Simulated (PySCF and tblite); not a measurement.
Results of a calculation; reference values are marked as such.
2-methoxyethanol, C₃H₈O₂, numbered as in [CH3:1][O:2][CH2:3][CH2:4][OH:5].

First level. Conformers came from 150 starts (ETKDG and KDG, MMFF94s, GFN2-xTB); geometries are GFN2-xTB. Weights use B3LYP-D3(BJ)/pcSseg-1 (IEF-PCM, acetonitrile) energies plus GFN2-xTB zero-point and thermal terms (modes under about 100 cm⁻¹ blended into free rotors). Symmetry numbers and mirror images are counted. Conformers within 3 kcal/mol (GFN2-xTB free energy) were kept, 10 at most. GIAO shieldings: B3LYP/pcSseg-1 (IEF-PCM, acetonitrile). Shifts are against TMS (¹H), TMS (¹³C) at the same level. Codes: tblite and PySCF.

It gives, at 298.15 K, with 9 conformers (largest weight 72 %): ¹H: 4.06 (H4, 2H), 3.71 (H1, 3H), 3.66 (H3, 2H) ppm. ¹³C: 81.9 (C3), 68.8 (C4), 63.0 (C1) ppm.

Second level: GFN2-xTB geometries, energies LC-wPBE-D3(BJ)/def2-SVPD (IEF-PCM, acetonitrile), shieldings wB97X-D/pcSseg-1 (IEF-PCM, acetonitrile), on up to 4 of the same conformers.

Question: How do the averaged shifts change?

Answer: 
```csv
signal,first,second,change (ppm)
H1,3.71,3.67,-0.05
H3,3.66,3.61,-0.05
H4,4.06,3.98,-0.08
C1,63.0,62.0,-1.0
C3,81.9,79.3,-2.6
C4,68.8,66.6,-2.2
```

The largest weight becomes 76 %.

H on N, O and S are left out: they exchange, and hydrogen bonds move them by several ppm. Shifts are unscaled: against experiment ¹³C can be off by 15 ppm or more and ¹H by 0.8 ppm.


Conformer gaps in pcSseg-1 on xTB geometries can be 2 kcal/mol off for S=O, P=O and other polar bonds.
